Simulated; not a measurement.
A nudged elastic band was laid between two geometries of CH3NSi (6 atoms, charge 0, multiplicity 1).

These are results of an electronic-structure code, RKS PBE0-D4/STO-3G, not measurements.

| Property | Result |
| --- | --- |
| movable images | 5 |
| climbing image | yes |
| spring | 5.0 eV/Å² |
| optimiser | quadratic models (default) |
| start path | through a guess of the saddle point |
| force threshold | 0.05 eV/Å |
| iteration limit | 60 |
| end points | relaxed |

First end point:

```xyz
6
Properties=species:S:1:pos:R:3
C -0.433 -0.937 -0.131
N 0.819 -1.020 0.282
Si 0.202 0.705 0.040
H -1.166 -1.725 -0.354
H 0.693 1.430 -1.104
H -0.073 1.483 1.220
```

Last end point:

```xyz
6
Properties=species:S:1:pos:R:3
C -1.339 -0.583 -0.438
N -0.110 -0.939 -0.025
Si -0.030 0.815 -0.039
H 0.288 -1.897 0.128
H 0.990 1.244 -0.970
H 0.243 1.296 1.298
```

Task: What changes between the two ends?

Result: Bonds broken: C1–H4. Bonds formed: N2–H4.

Task: Give the energies along the band, and the barrier.

Result: The run converged. The highest image is number 3 of 0 to 6, 370.0 kJ/mol above the first end and 230.0 kJ/mol above the last; the last end lies 139.9 kJ/mol above the first. Neighbouring images differ by up to 1.7 eV, so the band resolves the path poorly. A vibrational analysis at the climbing image gives one clearly imaginary mode, 1595i cm⁻¹: a first-order saddle point. The orbitals stay closed-shell, which can raise the energy where a bond breaks towards radicals; this wasn't checked here. Limits of this set-up: minimal basis.

```
image  path coordinate (Å)  energy (kJ/mol)  C1–H4 (Å)  N2–H4 (Å)
    0                 0.00              0.0       1.10       2.20
    1                 0.50             39.6       1.09       2.11
    2                 1.00            201.2       1.10       1.76
    3                 1.50            370.0       1.30       1.29
    4                 1.96            279.7       1.74       1.07
    5                 2.43            174.4       2.06       1.04
    6                 2.89            139.9       2.17       1.05
```

Task: What is the geometry of the highest image?

Result: 
```xyz
6
Properties=species:S:1:pos:R:3:forces:R:3
C -1.076 -0.806 0.015 0.00 0.00 0.01
N 0.279 -1.022 0.445 -0.02 -0.02 -0.01
Si 0.012 0.749 -0.033 -0.02 0.02 -0.02
H -0.229 -1.578 -0.604 0.02 0.00 0.00
H 0.923 1.137 -1.083 0.01 0.00 0.00
H 0.133 1.456 1.213 0.01 0.00 0.01
```

Time of the run: 37 s on 1 thread of Arm Neoverse V2, with other jobs on the host, peak memory 0.08 GiB.
